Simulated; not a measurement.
A nudged elastic band was laid between two geometries of AlH$_{6}$NO (9 atoms, charge 0, multiplicity 1).

Computed with RKS B3LYP-D4/def2-TZVP.

```json
{
 "movable images": "5",
 "climbing image": "yes",
 "spring": "5.0 eV/Å²",
 "optimiser": "quadratic models (default)",
 "start path": "through a guess of the saddle point",
 "force threshold": "0.03 eV/Å",
 "iteration limit": "60",
 "end points": "relaxed"
}
```

Initial state:

```xyz
9
Properties=species:S:1:pos:R:3
Al -0.014 0.119 0.285
N 0.026 -0.094 2.107
H -0.729 -0.554 2.596
H 0.888 -0.308 2.589
H 1.372 0.045 -0.474
H -1.391 -0.252 -0.421
O -0.299 2.103 0.619
H -1.136 2.491 0.332
H -0.344 1.927 1.587
```

Final state:

```xyz
9
Properties=species:S:1:pos:R:3
Al -0.181 0.453 0.126
N 0.000 0.143 2.148
H -0.727 -0.451 2.535
H 0.902 -0.221 2.438
H 1.288 0.137 -0.408
H -1.358 -0.538 -0.294
O -0.593 2.121 0.409
H -0.843 2.752 -0.264
H -0.114 1.081 2.529
```

Q: What changes between the two ends?

A: Bonds broken: O7–H9. Bonds formed: N2–H9.

Q: Give the energies along the band, and the barrier.

A: The run converged. The highest image is number 2 of 0 to 6, 2.2 kcal/mol above the first end and 22.5 kcal/mol above the last; the last end lies 20.4 kcal/mol below the first. A vibrational analysis at the climbing image gives one clearly imaginary mode, 842i cm⁻¹: a first-order saddle point. The orbitals stay closed-shell, which can raise the energy where a bond breaks towards radicals; this wasn't checked here.

| image | path coordinate (Å) | energy (kcal/mol) | O7–H9 (Å) | N2–H9 (Å) |
| --- | --- | --- | --- | --- |
| 0 | 0.00 | 0.0 | 0.98 | 2.12 |
| 1 | 0.33 | 0.5 | 1.01 | 1.81 |
| 2 | 0.67 | 2.2 | 1.14 | 1.45 |
| 3 | 1.11 | -10.9 | 1.62 | 1.08 |
| 4 | 1.55 | -18.2 | 2.08 | 1.02 |
| 5 | 1.99 | -20.1 | 2.37 | 1.02 |
| 6 | 2.43 | -20.4 | 2.41 | 1.02 |

Q: What is the geometry of the highest image?

A: 
```xyz
9
Properties=species:S:1:pos:R:3
Al -0.030 0.192 0.160
N -0.019 0.085 2.070
H -0.769 -0.393 2.554
H 0.841 -0.086 2.576
H 1.384 0.013 -0.520
H -1.379 -0.333 -0.489
O -0.283 2.029 0.688
H -1.096 2.514 0.513
H -0.275 1.454 1.667
```

Q: What are the harmonic wavenumbers there?

A: 842i, 346, 411, 430, 454, 522, 581, 679, 690, 751, 763, 784, 846, 1468, 1580, 1901, 1918, 1935, 3519, 3599, 3843 cm⁻¹.

Time of the run: 62 s on 4 threads of Intel(R) Xeon(R) Gold 6455B (Sapphire Rapids), with other jobs on the host, peak memory 0.26 GiB.
